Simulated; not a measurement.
System: HgO (Pnma, No. 62). Method: PBE (plane waves, PAW).

Run with plane-wave cutoff 500 eV, 6×8×12 k mesh (along the axes of the cell as run), Fermi–Dirac smearing 0.05 eV, scalar-relativistic PAW data made under PBE.

Cell (relaxed at this level):

```yaml
crystal:
  lattice:
    - [6.68019, 0.00000, 0.00000]
    - [0.00000, 5.94335, 0.00000]
    - [0.00000, 0.00000, 3.77461]
  atoms:
    - { symbol: Hg, position: [0.61431, 0.75000, 0.74503] }
    - { symbol: Hg, position: [0.38569, 0.25000, 0.25497] }
    - { symbol: Hg, position: [0.88569, 0.25000, 0.24503] }
    - { symbol: Hg, position: [0.11431, 0.75000, 0.75497] }
    - { symbol: O, position: [0.86221, 0.75000, 0.05658] }
    - { symbol: O, position: [0.13779, 0.25000, 0.94342] }
    - { symbol: O, position: [0.63779, 0.25000, 0.55658] }
    - { symbol: O, position: [0.36221, 0.75000, 0.44342] }
```

Task: Estimate the band gap that the calculation returns.

Result: 
* **band gap**: 1.42 eV (on the SCF k mesh)

Note: the volume lies 17 % above that of the published cell; the cell has widely spaced layers and the level no dispersion term, so their spacing and the moduli can rest on weak binding.

Spin–orbit coupling is not included.

Computed values are for the static lattice.

The result took about 16 core-minutes (a rough figure).
